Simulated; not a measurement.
**How the cohesive energy of 2H MoTe2 moves with the method**

No measured value is used here.

```csv
level (code),value (eV/atom),cell (Å³/atom)
LDA,5.18,23.97
PBE,3.98,28.02
PBEsol,4.54,24.68
r²SCAN,3.69,27.00
HSE06,3.56,26.98
```

Density-functional levels without +SOC have no spin–orbit coupling, which shifts binding energies of heavy elements. LDA, PBE, PBEsol, r²SCAN, HSE06: the cell comes from a level without a dispersion term, which matters for the spacing of layers, chains or molecules. HSE06: the free atom's electronic state is in doubt. Each level is taken at its own relaxed cell. Cutoffs and k meshes differ between the levels. The program's density-functional and Hartree–Fock values are scalar-relativistic unless marked +SOC, with PAW data made under PBE.

The program is a first-principles code.
